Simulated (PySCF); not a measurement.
**furan: bond dissociation enthalpies at several levels**

Structure: `c1ccoc1` (C4H4O). Coordinates in Å; atoms count from 1 in this order:
```
C     0.3879    0.9227   -0.2461
C    -0.9235    0.3512   -0.2785
C    -0.7825   -0.9280    0.1696
O     0.5064   -1.1808    0.4716
C     1.2100   -0.0594    0.2190
H     0.6790    1.9316   -0.5306
H    -1.8483    0.8298   -0.5934
H    -1.4813   -1.7466    0.3220
H     2.2781   -0.1077    0.4156
```

All levels share the PBE0-D3(BJ)/def2-SVP structures and the PBE0-D3(BJ)/def2-SVP thermal terms; only the single-point energies (PySCF) change. Values are bond dissociation enthalpies (298 K, kJ/mol).

| level | C3–H | C1–H | time |
| --- | --- | --- | --- |
| r2SCAN-D3(BJ)/def2-TZVP (grid 3) | 480 | 479 | 2.3 min |
| HSE06/def2-TZVP | 485 | 485 | 81 s |
| PBE0-D3(BJ)/cc-pVDZ | 486 | 486 | 15 s |
| PBE0-D3(BJ)/def2-TZVP | 488 | 488 | – |
| M06/def2-TZVP (grid 3) | 488 | 486 | 110 s |
| PBE0-D3(BJ)/cc-pVTZ | 489 | 489 | 53 s |
| PBE0-D3(BJ)/def2-SVP | 489 | 490 | 14 s |
| PBE0-D3(BJ)/aug-pcseg-1 | 489 | 488 | 32 s |
| PBE0-D3(BJ)/def2-TZVPP | 489 | 489 | 55 s |
| PBE0-D3(BJ)/pcseg-2 | 489 | 490 | 52 s |
| PBE0-D3(BJ)/6-311+G** | 490 | 489 | 27 s |
| PBE0-D3(BJ)/ma-def2-SVP | 490 | 490 | 19 s |
| B97-2/def2-TZVP | 492 | 493 | 44 s |
| CAM-B3LYP-D3(BJ)/def2-TZVP | 500 | 500 | 54 s |
| ωB97M-D3(BJ)/def2-TZVP (grid 3) | 505 | 505 | 110 s |
| LDA/def2-TZVP | 536 | 537 | 51 s |

Times are wall times for all single points of a level on 1 thread of Arm Neoverse N1, a shared host; the dash marks the run that also made the structures. HSE06, LDA, r2SCAN ran on a slower path of this set-up, which computes the density-fitting integrals anew in every SCF cycle while the other levels store them. So the times needn't show the usual order of cost, and those levels read slower than they are.

The widest spread is that of C1–H: 57 kJ/mol, from 479 to 537.

Known limits: the order of C3–H and C1–H is undecided: the gaps lie inside the method's error (some 10 kJ/mol, one structure a species).

Differences come from unrounded values, so a last digit can differ from that of the printed terms.
